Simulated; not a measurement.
Computed with an electronic-structure code on PBE0-D4/def2-TZVP structures; ΔE is electronic, products minus reactants. CCSD(T)/CBS adds triple-zeta CCSD(T) − MP2 to the extrapolated MP2 energy (def2 sets, frozen cores). This one scheme is used for every species. Double bonds are as drawn, so ΔE can hold a change between cis and trans. DFT in def2-TZVPP.

Consider the hydrogenolysis of a C–C bond: `C/C(F)=C(/C)F` + H₂ → `C/C(F)=C\F` + CH₄.

```tsv
species	r2SCAN0 energy (Eh)
`C/C(F)=C(/C)F`	-355.62818
H₂	-1.17054
`C/C(F)=C\F`	-316.31708
CH₄	-40.49834
```

(1) Work out ΔE.

Largest T1 diagnostic among the species: 0.012.

## Answers

(1) ΔE = (-316.31708) + (-40.49834) − (-355.62818) − (-1.17054) = -0.01670 Eh = -0.45 eV. CCSD(T)/CBS gives -0.44 eV.

Leaving LDA and LC-ωPBE aside and taking each functional with its dispersion term where it has one, the values, not all of them listed here, spread over 0.13 eV, from B2PLYP to revPBE-D4. LDA lies +0.13 eV from PBE without D4. In def2-TZVPP, CCSD(T) changes the Hartree–Fock value by +0.19 eV (the triples alone add +0.04 eV) and MP2 changes it by +0.23 eV. The D4 term adds +0.08 eV with B3LYP and +0.04 eV with PBE0; it sums over pairs of atoms, weighted by their polarisabilities, and B3LYP, whose exchange is more repulsive, gets the larger term.

B3LYP here is the variant with VWN-RPA as its local correlation; programs differ in this.

Wall times of runs on species here (2 to 12 atoms): revPBE-D4/def2-TZVPP single point (4 runs), 0.1 to 2.2 s each; PBE0-D4/def2-TZVPP single point (4 runs), 0.05 to 3 s each; PBE0-D4/def2-TZVP relaxation (4 runs), 0.15 to 24 s each; PBE0-D4/def2-TZVP vibrational analysis (4 runs), 0.15 s to 3.1 min each. They ran on 2 to 4 threads of Arm Neoverse V1 (where recorded). Some hosts were shared, so the times are rough. The program was a development build.
